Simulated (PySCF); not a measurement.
# spirohexane (C6H10): runs on many settings, part 2 of 2

PySCF 2.14.0. Atoms count from 0. Earlier steps stand in the parts before.

## Step 5: Indirect couplings: PBE0/6-31G

What the job is given:

```
{"job": {"kind": "j", "xc": "PBE0", "basis": "6-31G"}, "charge": 0, "multiplicity": 1}
C     -1.797600     0.320530    -0.028453
C     -0.537953     1.205192     0.009493
C      0.312842    -0.054966     0.004158
C     -0.919725    -0.944394    -0.034595
C      1.568694    -0.293367     0.776076
C      1.597374    -0.269754    -0.726459
H     -2.436831     0.416523     0.846214
H     -2.403946     0.446816    -0.922305
H     -0.403603     1.843031    -0.863378
H     -0.435906     1.814193     0.907130
H     -1.041322    -1.586817     0.836879
H     -1.007133    -1.553750    -0.933463
H      2.008871     0.538000     1.306878
H      1.692045    -1.244166     1.273509
H      1.739245    -1.204764    -1.248210
H      2.057350     0.576637    -1.214883
```

With the program's defaults for keys left out, this is: PBE0/6-31G indirect spin-spin coupling, non-relativistic, gas phase.

The program printed:

```text
coarse grid: 12720 points
cycle   1  E = -234.2617738832  dE =  9.181e-01  |g| = 3.679e-01  |ddm| = 3.554e+00
cycle   2  E = -234.2603979917  dE =  1.376e-03  |g| = 3.825e-01  |ddm| = 9.212e-01
cycle   3  E = -234.3009968243  dE = -4.060e-02  |g| = 2.336e-02  |ddm| = 5.131e-01
cycle   4  E = -234.3010549541  dE = -5.813e-05  |g| = 1.847e-02  |ddm| = 5.016e-02
cycle   5  E = -234.3011415434  dE = -8.659e-05  |g| = 6.582e-04  |ddm| = 1.964e-02
cycle   6  E = -234.3011416183  dE = -7.494e-08  |g| = 4.156e-04  |ddm| = 1.386e-03
final grid: 120968 points
cycle   7  E = -234.2492867044  dE = -1.711e-05  |g| = 7.297e-03  |ddm| = 2.263e-02
cycle   8  E = -234.2492842478  dE =  2.457e-06  |g| = 7.915e-03  |ddm| = 1.938e-02
cycle   9  E = -234.2493015824  dE = -1.733e-05  |g| = 4.530e-04  |ddm| = 1.053e-02
cycle  10  E = -234.2493016335  dE = -5.102e-08  |g| = 7.529e-05  |ddm| = 5.771e-04
cycle  11  E = -234.2493016349  dE = -1.452e-09  |g| = 1.201e-05  |ddm| = 9.056e-05
cycle  12  E = -234.2493016349  dE = -2.740e-11  |g| = 7.549e-06  |ddm| = 2.368e-05
converged SCF energy = -234.2493016349

Indirect spin-spin couplings (Hz)
  i      j    bonds     total        FC       PSO       DSO        SD
  0 C    1 C    1     42.337    41.139     0.982     0.215         -
  0 C    2 C    2     -8.780    -8.819    -0.040     0.079         -
  0 C    3 C    1     42.333    41.135     0.983     0.215         -
  0 C    4 C    3      2.322     2.385     0.007    -0.070         -
  0 C    5 C    3      2.343     2.407     0.006    -0.070         -
  0 C    6 H    1    151.506   149.764     0.821     0.921         -
  0 C    7 H    1    151.483   149.741     0.821     0.922         -
  0 C    8 H    2     -5.589    -5.739     0.331    -0.181         -
  0 C    9 H    2     -5.592    -5.742     0.331    -0.181         -
  0 C   10 H    2     -5.612    -5.762     0.331    -0.181         -
  0 C   11 H    2     -5.604    -5.754     0.331    -0.180         -
  0 C   12 H    4     -0.473    -0.346     0.146    -0.273         -
  0 C   13 H    4     -0.474    -0.347     0.146    -0.273         -
  0 C   14 H    4     -0.475    -0.348     0.146    -0.273         -
  0 C   15 H    4     -0.474    -0.347     0.146    -0.273         -
  1 C    2 C    1     51.528    50.681     0.564     0.283         -
  1 C    3 C    2     -5.926    -5.877    -0.084     0.036         -
  1 C    4 C    2     -1.963    -1.867    -0.078    -0.018         -
  1 C    5 C    2     -1.969    -1.873    -0.077    -0.019         -
  1 C    6 H    2     -5.231    -5.349     0.292    -0.174         -
  1 C    7 H    2     -5.234    -5.353     0.292    -0.173         -
  1 C    8 H    1    152.300   150.531     0.780     0.989         -
  1 C    9 H    1    152.325   150.556     0.780     0.989         -
  1 C   10 H    3      3.486     3.731     0.116    -0.361         -
  1 C   11 H    3      3.447     3.691     0.115    -0.359         -
  1 C   12 H    3      5.702     5.653     0.013     0.036         -
  1 C   13 H    3      2.829     3.036     0.173    -0.379         -
  1 C   14 H    3      2.834     3.041     0.173    -0.380         -
  1 C   15 H    3      5.689     5.640     0.014     0.035         -
  2 C    3 C    1     51.553    50.705     0.564     0.283         -
  2 C    4 C    1     21.704    22.293    -0.851     0.262         -
  2 C    5 C    1     21.713    22.303    -0.851     0.262         -
  2 C    6 H    3      4.946     5.148     0.063    -0.265         -
  2 C    7 H    3      4.982     5.184     0.063    -0.265         -
  2 C    8 H    2     -7.300    -7.528     0.247    -0.019         -
  2 C    9 H    2     -7.299    -7.526     0.247    -0.020         -
  2 C   10 H    2     -7.280    -7.507     0.248    -0.021         -
  2 C   11 H    2     -7.289    -7.517     0.246    -0.019         -
  2 C   12 H    2     -3.802    -3.746     0.097    -0.153         -
  2 C   13 H    2     -3.806    -3.749     0.097    -0.154         -
  2 C   14 H    2     -3.805    -3.749     0.097    -0.153         -
  2 C   15 H    2     -3.809    -3.752     0.098    -0.154         -
  3 C    4 C    2     -1.973    -1.877    -0.078    -0.018         -
  3 C    5 C    2     -1.958    -1.861    -0.078    -0.018         -
  3 C    6 H    2     -5.215    -5.333     0.292    -0.174         -
  3 C    7 H    2     -5.219    -5.338     0.292    -0.173         -
  3 C    8 H    3      3.463     3.707     0.115    -0.360         -
  3 C    9 H    3      3.468     3.712     0.116    -0.361         -
  3 C   10 H    1    152.264   150.495     0.780     0.989         -
  3 C   11 H    1    152.336   150.567     0.780     0.989         -
  3 C   12 H    3      2.840     3.047     0.173    -0.380         -
  3 C   13 H    3      5.697     5.647     0.014     0.036         -
  3 C   14 H    3      5.708     5.658     0.013     0.037         -
  3 C   15 H    3      2.837     3.043     0.172    -0.379         -
  4 C    5 C    1     18.794    18.951    -0.357     0.199         -
  4 C    7 H    4     -0.240    -0.015     0.168    -0.393         -
  4 C    8 H    3      3.105     3.294     0.104    -0.293         -
  4 C    9 H    3      5.664     5.648    -0.016     0.032         -
  4 C   10 H    3      5.661     5.646    -0.015     0.031         -
  4 C   11 H    3      3.118     3.307     0.105    -0.293         -
  4 C   12 H    1    168.625   166.811     0.875     0.939         -
  4 C   13 H    1    168.644   166.831     0.875     0.939         -
  4 C   14 H    2     -4.076    -4.002     0.232    -0.306         -
  4 C   15 H    2     -4.071    -3.997     0.233    -0.307         -
  5 C    6 H    4     -0.238    -0.013     0.168    -0.393         -
  5 C    8 H    3      5.648     5.632    -0.015     0.031         -
  5 C    9 H    3      3.093     3.282     0.105    -0.293         -
  5 C   10 H    3      3.088     3.277     0.104    -0.292         -
  5 C   11 H    3      5.664     5.648    -0.016     0.032         -
  5 C   12 H    2     -4.082    -4.009     0.232    -0.306         -
  5 C   13 H    2     -4.081    -4.007     0.232    -0.306         -
  5 C   14 H    1    168.597   166.783     0.875     0.939         -
  5 C   15 H    1    168.608   166.794     0.875     0.939         -
  6 H    7 H    2    -18.654   -17.383     0.993    -2.264         -
  6 H    8 H    3      4.898     6.287     0.800    -2.189         -
  6 H    9 H    3     11.204    11.182    -0.140     0.162         -
  6 H   10 H    3     11.201    11.179    -0.140     0.162         -
  6 H   11 H    3      4.908     6.298     0.800    -2.190         -
  6 H   12 H    5     -0.524    -0.066     0.320    -0.779         -
  6 H   13 H    5     -0.523    -0.065     0.320    -0.778         -
  6 H   14 H    5     -0.718     0.065     0.619    -1.401         -
  6 H   15 H    5     -0.718     0.064     0.619    -1.401         -
  7 H    8 H    3     11.213    11.190    -0.142     0.166         -
  7 H    9 H    3      4.887     6.275     0.799    -2.188         -
  7 H   10 H    3      4.875     6.263     0.799    -2.187         -
  7 H   11 H    3     11.219    11.195    -0.142     0.167         -
  7 H   12 H    5     -0.717     0.065     0.619    -1.401         -
  7 H   13 H    5     -0.718     0.065     0.619    -1.401         -
  7 H   14 H    5     -0.525    -0.066     0.321    -0.780         -
  7 H   15 H    5     -0.525    -0.066     0.321    -0.779         -
  8 H    9 H    2    -18.290   -17.214     0.987    -2.063         -
  8 H   10 H    4     -2.703    -1.337     0.913    -2.279         -
  8 H   11 H    4     -0.528     0.156     0.368    -1.053         -
  8 H   12 H    4     -1.127    -0.744     0.228    -0.611         -
  8 H   13 H    4     -0.910     0.156     0.776    -1.842         -
  8 H   14 H    4     -0.957    -0.282     0.394    -1.069         -
  8 H   15 H    4     -0.165    -0.681    -0.510     1.026         -
  9 H   10 H    4     -0.519     0.169     0.372    -1.060         -
  9 H   11 H    4     -2.705    -1.339     0.913    -2.279         -
  9 H   12 H    4     -0.164    -0.684    -0.513     1.032         -
  9 H   13 H    4     -0.954    -0.280     0.393    -1.067         -
  9 H   14 H    4     -0.908     0.157     0.776    -1.841         -
  9 H   15 H    4     -1.127    -0.743     0.229    -0.613         -
 10 H   11 H    2    -18.299   -17.224     0.987    -2.063         -
 10 H   12 H    4     -0.958    -0.282     0.395    -1.071         -
 10 H   13 H    4     -0.163    -0.680    -0.511     1.028         -
 10 H   14 H    4     -1.124    -0.743     0.227    -0.608         -
 10 H   15 H    4     -0.907     0.158     0.776    -1.841         -
 11 H   12 H    4     -0.906     0.160     0.776    -1.842         -
 11 H   13 H    4     -1.129    -0.744     0.230    -0.616         -
 11 H   14 H    4     -0.164    -0.683    -0.513     1.032         -
 11 H   15 H    4     -0.950    -0.277     0.392    -1.066         -
 12 H   13 H    2    -12.676   -11.113     1.181    -2.743         -
 12 H   14 H    3      4.581     6.261     1.009    -2.689         -
 12 H   15 H    3     10.110    10.327     0.072    -0.289         -
 13 H   14 H    3     10.112    10.329     0.071    -0.288         -
 13 H   15 H    3      4.549     6.229     1.009    -2.688         -
 14 H   15 H    2    -12.709   -11.148     1.180    -2.741         -
```

Wall time 16 s (1 thread, shared host).

The basis is not made for couplings: without tight functions at the nuclei these values are rough.

Key values: J(C4,H12) 168.6 Hz, J(C1,H8) 152.3 Hz, J(C0,H6) 151.5 Hz (means over like pairs).

## Step 6: Spin-spin couplings: WP04/6-31G

Settings changed since step 5:

```diff
@@ -1,2 +1,2 @@
-{"job": {"kind": "j", "xc": "PBE0", "basis": "6-31G"}, "charge": 0, "multiplicity": 1}
+{"job": {"kind": "j", "xc": "WP04", "basis": "6-31G", "grid": 0, "scf": {"max_cycle": 60}}, "charge": 0, "multiplicity": 1}
 C     -1.797600     0.320530    -0.028453
```

Method: WP04/6-31G indirect spin-spin coupling, non-relativistic, gas phase.

The program printed:

```text
final grid: 12720 points
cycle   1  E = -240.6331791052  dE =  7.413e-01  |g| = 6.029e-01  |ddm| = 3.664e+00
cycle   2  E = -240.5897214565  dE =  4.346e-02  |g| = 7.212e-01  |ddm| = 1.595e+00
cycle   3  E = -240.7381351233  dE = -1.484e-01  |g| = 4.558e-02  |ddm| = 9.915e-01
cycle   4  E = -240.7385375818  dE = -4.025e-04  |g| = 2.496e-02  |ddm| = 8.688e-02
cycle   5  E = -240.7386977684  dE = -1.602e-04  |g| = 1.038e-03  |ddm| = 2.404e-02
cycle   6  E = -240.7386979646  dE = -1.962e-07  |g| = 7.176e-04  |ddm| = 2.662e-03
cycle   7  E = -240.7386980994  dE = -1.348e-07  |g| = 5.357e-05  |ddm| = 7.559e-04
cycle   8  E = -240.7386981003  dE = -8.596e-10  |g| = 5.621e-06  |ddm| = 1.048e-04
converged SCF energy = -240.7386981003

Indirect spin-spin couplings (Hz)
  i      j    bonds     total        FC       PSO       DSO        SD
  0 C    1 C    1     43.233    42.116     0.901     0.216         -
  0 C    2 C    2     -7.480    -7.508    -0.051     0.079         -
  0 C    3 C    1     43.219    42.101     0.902     0.216         -
  0 C    4 C    3      2.116     2.175     0.011    -0.070         -
  0 C    5 C    3      2.135     2.195     0.011    -0.070         -
  0 C    6 H    1    163.576   161.929     0.753     0.894         -
  0 C    7 H    1    163.592   161.945     0.753     0.894         -
  0 C    8 H    2     -5.900    -6.030     0.318    -0.187         -
  0 C    9 H    2     -5.902    -6.033     0.318    -0.187         -
  0 C   10 H    2     -5.960    -6.091     0.318    -0.187         -
  0 C   11 H    2     -5.940    -6.072     0.318    -0.186         -
  0 C   12 H    4     -0.493    -0.365     0.146    -0.275         -
  0 C   13 H    4     -0.494    -0.365     0.146    -0.275         -
  0 C   14 H    4     -0.495    -0.366     0.147    -0.275         -
  0 C   15 H    4     -0.493    -0.365     0.147    -0.275         -
  1 C    2 C    1     51.547    50.792     0.472     0.283         -
  1 C    3 C    2     -4.983    -4.914    -0.106     0.036         -
  1 C    4 C    2     -2.013    -1.914    -0.081    -0.018         -
  1 C    5 C    2     -2.013    -1.914    -0.081    -0.019         -
  1 C    6 H    2     -5.565    -5.666     0.281    -0.180         -
  1 C    7 H    2     -5.549    -5.650     0.281    -0.179         -
  1 C    8 H    1    164.520   162.846     0.713     0.960         -
  1 C    9 H    1    164.570   162.897     0.712     0.960         -
  1 C   10 H    3      3.589     3.838     0.115    -0.365         -
  1 C   11 H    3      3.557     3.805     0.115    -0.363         -
  1 C   12 H    3      5.339     5.291     0.012     0.037         -
  1 C   13 H    3      2.786     2.997     0.172    -0.383         -
  1 C   14 H    3      2.783     2.994     0.173    -0.384         -
  1 C   15 H    3      5.320     5.272     0.012     0.036         -
  2 C    3 C    1     51.547    50.796     0.468     0.283         -
  2 C    4 C    1     21.742    22.332    -0.852     0.262         -
  2 C    5 C    1     21.732    22.321    -0.851     0.262         -
  2 C    6 H    3      5.059     5.263     0.066    -0.270         -
  2 C    7 H    3      5.108     5.312     0.066    -0.270         -
  2 C    8 H    2     -7.877    -8.085     0.233    -0.026         -
  2 C    9 H    2     -7.859    -8.066     0.233    -0.026         -
  2 C   10 H    2     -7.787    -7.995     0.235    -0.027         -
  2 C   11 H    2     -7.805    -8.013     0.234    -0.026         -
  2 C   12 H    2     -4.259    -4.194     0.096    -0.161         -
  2 C   13 H    2     -4.261    -4.195     0.096    -0.162         -
  2 C   14 H    2     -4.256    -4.192     0.096    -0.161         -
  2 C   15 H    2     -4.262    -4.196     0.096    -0.162         -
  3 C    4 C    2     -2.020    -1.920    -0.081    -0.018         -
  3 C    5 C    2     -2.002    -1.903    -0.081    -0.018         -
  3 C    6 H    2     -5.507    -5.608     0.281    -0.180         -
  3 C    7 H    2     -5.515    -5.616     0.280    -0.180         -
  3 C    8 H    3      3.574     3.823     0.115    -0.364         -
  3 C    9 H    3      3.572     3.821     0.115    -0.365         -
  3 C   10 H    1    164.439   162.765     0.714     0.960         -
  3 C   11 H    1    164.616   162.943     0.713     0.961         -
  3 C   12 H    3      2.795     3.006     0.173    -0.384         -
  3 C   13 H    3      5.313     5.265     0.012     0.036         -
  3 C   14 H    3      5.313     5.265     0.011     0.037         -
  3 C   15 H    3      2.786     2.997     0.172    -0.383         -
  4 C    5 C    1     19.609    19.736    -0.328     0.200         -
  4 C    7 H    4     -0.275    -0.047     0.168    -0.396         -
  4 C    8 H    3      3.102     3.288     0.109    -0.296         -
  4 C    9 H    3      5.291     5.270    -0.012     0.033         -
  4 C   10 H    3      5.248     5.228    -0.012     0.032         -
  4 C   11 H    3      3.097     3.283     0.109    -0.296         -
  4 C   12 H    1    181.924   180.169     0.843     0.912         -
  4 C   13 H    1    182.052   180.297     0.841     0.914         -
  4 C   14 H    2     -4.378    -4.299     0.234    -0.313         -
  4 C   15 H    2     -4.394    -4.315     0.234    -0.314         -
  5 C    6 H    4     -0.275    -0.047     0.168    -0.396         -
  5 C    8 H    3      5.272     5.252    -0.012     0.032         -
  5 C    9 H    3      3.093     3.279     0.109    -0.296         -
  5 C   10 H    3      3.066     3.252     0.109    -0.295         -
  5 C   11 H    3      5.245     5.225    -0.013     0.033         -
  5 C   12 H    2     -4.407    -4.328     0.234    -0.313         -
  5 C   13 H    2     -4.386    -4.306     0.234    -0.314         -
  5 C   14 H    1    181.996   180.239     0.842     0.915         -
  5 C   15 H    1    181.851   180.095     0.844     0.912         -
  6 H    7 H    2    -20.996   -19.644     0.996    -2.348         -
  6 H    8 H    3      5.199     6.624     0.800    -2.225         -
  6 H    9 H    3     11.108    11.090    -0.140     0.158         -
  6 H   10 H    3     11.096    11.078    -0.140     0.157         -
  6 H   11 H    3      5.210     6.636     0.800    -2.226         -
  6 H   12 H    5     -0.540    -0.076     0.321    -0.785         -
  6 H   13 H    5     -0.539    -0.076     0.320    -0.783         -
  6 H   14 H    5     -0.733     0.065     0.616    -1.414         -
  6 H   15 H    5     -0.733     0.065     0.616    -1.415         -
  7 H    8 H    3     11.121    11.102    -0.142     0.161         -
  7 H    9 H    3      5.197     6.622     0.799    -2.224         -
  7 H   10 H    3      5.170     6.594     0.799    -2.223         -
  7 H   11 H    3     11.129    11.110    -0.142     0.162         -
  7 H   12 H    5     -0.733     0.065     0.616    -1.414         -
  7 H   13 H    5     -0.733     0.065     0.616    -1.415         -
  7 H   14 H    5     -0.541    -0.076     0.321    -0.786         -
  7 H   15 H    5     -0.540    -0.076     0.321    -0.785         -
  8 H    9 H    2    -20.548   -19.388     0.989    -2.149         -
  8 H   10 H    4     -2.662    -1.266     0.911    -2.307         -
  8 H   11 H    4     -0.370     0.319     0.373    -1.063         -
  8 H   12 H    4     -1.208    -0.819     0.229    -0.617         -
  8 H   13 H    4     -0.926     0.164     0.772    -1.863         -
  8 H   14 H    4     -1.079    -0.390     0.393    -1.081         -
  9 H   10 H    4     -0.361     0.333     0.377    -1.071         -
  9 H   11 H    4     -2.666    -1.270     0.911    -2.307         -
  9 H   13 H    4     -1.079    -0.391     0.392    -1.079         -
  9 H   14 H    4     -0.923     0.167     0.772    -1.862         -
  9 H   15 H    4     -1.207    -0.816     0.230    -0.620         -
 10 H   11 H    2    -20.521   -19.361     0.988    -2.148         -
 10 H   12 H    4     -1.081    -0.391     0.394    -1.084         -
 10 H   14 H    4     -1.201    -0.814     0.228    -0.615         -
 10 H   15 H    4     -0.923     0.167     0.772    -1.863         -
 11 H   12 H    4     -0.922     0.168     0.773    -1.863         -
 11 H   13 H    4     -1.208    -0.816     0.231    -0.623         -
 11 H   15 H    4     -1.075    -0.388     0.391    -1.078         -
 12 H   13 H    2    -13.895   -12.247     1.185    -2.833         -
 12 H   14 H    3      4.800     6.529     1.003    -2.731         -
 12 H   15 H    3     10.198    10.423     0.073    -0.298         -
 13 H   14 H    3     10.156    10.380     0.073    -0.297         -
 13 H   15 H    3      4.777     6.505     1.002    -2.730         -
 14 H   15 H    2    -13.925   -12.280     1.185    -2.830         -
```

Run time: 12 s. Hardware: 1 thread, shared host.

A normal end doesn't make this result sound: grid level 0 is too coarse. Its HOMO lies at -8.55 eV, against -7.55 eV in step 4 (PBE0/def2-SVPD), a different level, so the two don't compare directly.

## Step 7: Comparing the runs: NMR shifts

Isotropic shieldings (ppm), means over like atoms, with basis size and wall time:

```csv
run,C1,C4,C0,C2,H6,H8,H12,functions,time
BHandHLYP/pcSseg-0,166.6,178.0,180.1,182.3,31.42,31.56,32.94,74,23 s
HCTH407/3-21G in acetonitrile,176.2,188.8,187.7,186.3,31.06,31.02,32.49,74,15 s
```

## Step 8: Run by run: spin-spin couplings

Couplings (Hz), each a mean over the pairs like the one named, with basis size and wall time:

```csv
run,C4–H12,C0–H6,C1–H8,C1–C2,C0–C1,C2–C4,C4–C5,functions,time
PBE0/def2-SVPD,194.9,172.9,171.0,86.0,67.5,42.5,35.3,200,64 s
PBE0/6-31G,168.6,151.5,152.3,51.5,42.3,21.7,18.8,74,16 s
```

## Step 9: Results

What follows sums up all 2 parts.

```
                                                                    quantity                                            value
13C shifts against TMS (BHandHLYP/pcSseg-0, means over atoms taken as alike)                       28.9, 17.4, 15.4, 13.2 ppm
 1H shifts against TMS (BHandHLYP/pcSseg-0, means over atoms taken as alike)                             2.12, 1.97, 0.60 ppm
                                       surface potential, least and greatest                               -0.62 V and 0.64 V
                              largest coupling of the table (PBE0/def2-SVPD)                         1J(C,H) C4–H12, 194.9 Hz
                                                range of the shielding of C4                               178.0 to 188.8 ppm
                                    range of J(C4,H12), mean over like pairs                                168.6 to 194.9 Hz
                                               property runs in this session  5, of which 0 failed and 1 gave unsound results
```

In words: Single values in the summary come from the first run of each kind that ended normally (BHandHLYP/pcSseg-0; PBE0/def2-SVPD), which need not be the best level. At BHandHLYP/pcSseg-0: Shielding is most anisotropic at C2 (span 85 ppm, paramagnetic term -65 ppm). Of the pairs tabulated at PBE0/def2-SVPD, C4–H12 (mean over like pairs) couples most strongly (194.9 Hz; Fermi contact 193.4 Hz). Couplings across rotatable bonds belong to this one conformer; where others are populated, the observed values are averages. In ppm, C4 (with its like atoms) moves most: its shielding spreads over 10.7 ppm, from 178.0 (BHandHLYP/pcSseg-0) to 188.8 (HCTH407/3-21G in acetonitrile). The coupling C4–H12, as a mean over pairs of its kind, runs from 168.6 Hz (PBE0/6-31G) to 194.9 Hz (PBE0/def2-SVPD). Couplings from bases without tight functions are rough.
